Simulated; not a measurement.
Consider the hydrogenolysis of a C–Cl bond: `C/C(C=O)=C\Cl` + H₂ → `C=C(C)C=O` + HCl.

Computed with an electronic-structure code on PBE0-D4/def2-TZVP structures; ΔE is electronic, products minus reactants. CBS: MP2 limit from def2 TZ/QZ plus the TZ coupled-cluster correction, frozen cores. This one scheme is used for every species. DFT in def2-TZVPP. Each species was taken in one conformer, which may not be the lowest.

```csv
level,ΔE (kcal/mol),difference from CCSD(T)/CBS
PBE-D4,-14.1,4.2
r2SCAN-D4,-15.4,2.9
ωB97X-V,-17.7,0.6
PBE,-15.3,3.0
r2SCAN,-15.7,2.6
HF/def2-TZVPP,-24.8,-6.5
MP2/def2-TZVPP,-16.7,1.6
CCSD/def2-TZVPP,-20.5,-2.2
SCS-MP2/def2-QZVPP,-17.9,0.4
CCSD/CBS(def2),-20.1,-1.8
CCSD(T)/CBS,-18.3,0
```

Largest T1 diagnostic among the species: 0.014.

In def2-TZVPP, CCSD(T) changes the Hartree–Fock value by +6.0 kcal/mol (the triples alone add +1.7 kcal/mol) and MP2 changes it by +8.1 kcal/mol. The D4 term adds +1.9 kcal/mol with B3LYP and +1.0 kcal/mol with PBE0; it sums over pairs of atoms, weighted by their polarisabilities, and B3LYP, whose exchange is more repulsive, gets the larger term.

B3LYP here is the variant with VWN-RPA as its local correlation; programs differ in this.

CCSD(T)/CBS has its own doubt, a few kJ/mol and more with outer-core shells, so smaller differences from it don't rank the levels.

Wall times of runs on species here (2 to 11 atoms): CCSD(T)/def2-QZVPP single point (2 runs), 0.15 to 0.95 s each on 2 threads; CCSD(T)/def2-TZVPP single point (4 runs), 0.1 s to 4.7 min each on 2 to 4 threads. The processor was Arm Neoverse V1 (where recorded). Some hosts were shared, and the program was a development build.
